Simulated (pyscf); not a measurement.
8 silicon, germanium or tin steps of one kind (four-centre exchange, radical): reaction energy in kcal/mol, from the separated reactants or the lowest minimum found. Structures and frequencies: ωB97X-D3(BJ)/def2-SVP in PySCF. Functionals in def2-TZVP; the last column is ωB97M-D3(BJ)/def2-TZVP. Rows were drawn at random from the steps of this kind and element class whose saddle was verified and whose references are stable.

| step | PBE | r²SCAN | PBE0-D3(BJ) | ωB97M-D3(BJ) |
|---|---|---|---|---|
| `[OH][SiH3]` + `[F][C]([F])[F]` [doublet] → `[F][C]([F])[O][SiH3]` [doublet] + `[FH]` | -2.2 | -2.1 | -3.2 | -3.0 |
| `[SiH2][Cl]` [doublet] + `[NH3]` → `[NH2][SiH][Cl]` [doublet] + `[H][H]` | -9.0 | -10.5 | -8.9 | -9.3 |
| `[SiH3]` [doublet] + `[GeH4]` → `[SiH2][GeH3]` [doublet] + `[H][H]` | -3.1 | -2.7 | -3.0 | -0.3 |
| `[Cl][Si]([Cl])[Cl]` [doublet] + `[OH2]` → `[ClH]` + `[OH][Si]([Cl])[Cl]` [doublet] | -0.4 | -1.5 | +0.1 | -1.5 |
| `[NH2][GeH2]` [doublet] + `[ClH]` -> `[Cl][GeH2]` [doublet] + `[NH3]` | -16.0 | -16.2 | -16.7 | -16.4 |
| `[SiH3][O][SiH3]` + `[F][C]([F])[F]` [doublet] -> `[F][SiH3]` + `[F][C]([F])[O][SiH3]` [doublet] | -9.9 | -9.2 | -9.0 | -9.5 |
| `[SiH2][SiH3]` [doublet] + `[OH2]` -> `[OH][SiH][SiH3]` [doublet] + `[H][H]` | -13.3 | -14.7 | -12.4 | -13.6 |
| `[FH]` + `[OH][Si]([F])[F]` [doublet] -> `[F][Si]([F])[F]` [doublet] + `[OH2]` | -8.1 | -8.2 | -7.4 | -8.0 |

Differences from the last column (kcal/mol): PBE: mean 0.0, median +0.3, mean size 0.8, lower in 3 of 8; r²SCAN: mean -0.4, median -0.1, mean size 0.8, lower in 4 of 8; PBE0-D3(BJ): mean +0.2, median +0.5, mean size 0.9, lower in 3 of 8. PBE is closest for row 8 (0.1 kcal/mol apart) and farthest for row 3 (2.8 kcal/mol). PBE, r²SCAN and M06-2X carry no added dispersion term. The last column is a level with limits of its own. Elements up to Kr have no core potential and no relativistic terms here.
